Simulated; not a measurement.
Reactions of C$_{3}$H$_{7}$NO$_{2}$, SMILES `COCC(=N)O`.

Computed with an electronic-structure code on PBE0-D4/def2-TZVP structures; ΔE is electronic, products minus reactants. CCSD(T)/CBS is the MP2 limit (def2-TZVPP, def2-QZVPP) plus CCSD(T) − MP2 in def2-TZVPP, frozen cores. This one scheme is used for every species, atoms too. No spin–orbit coupling; open shells (•) take unrestricted orbitals. Spin–orbit coupling would lower the free atoms: a little for C, O. Each species was taken in one conformer, which may not be the lowest.

(1) Order these by ΔE at CCSD(T)/CBS, lowest first. (An estimate is asked.)
A. `COCC(=N)O` + H₂O → `N=C(O)O` + `COC`
B. `COCC(=N)O` + `CC` → `CCCOC` + `N=CO`
C. `COCC(=N)O` → `CC(O)NC=O`
D. `COCC(=N)O` → 3 C• + 7 H• + N• + 2 O•
E. `COCC(=N)O` + H₂S → `N=C(O)CS` + CH₃OH
F. `COCC(=N)O` + `CCO` → `N=C(O)CCO` + `COC`
G. `COCC(=N)O` → `[CH2]` (triplet) + `COC(=N)O`

Largest T1 diagnostic: 0.014, for `N=CO`.

Answers

(1) C (-0.75 eV), E (-0.21 eV), F (+0.05 eV), B (+0.18 eV), A (+0.28 eV), G (+4.16 eV), D (+53.69 eV).

Wall-clock times of runs on species here: CCSD(T)/def2-QZVPP single point (6 runs), 1.4 s to 9.2 min each. They ran on 2 threads of AMD EPYC 7R13 or Arm Neoverse V2 (where recorded). Some shared hosts; development build.
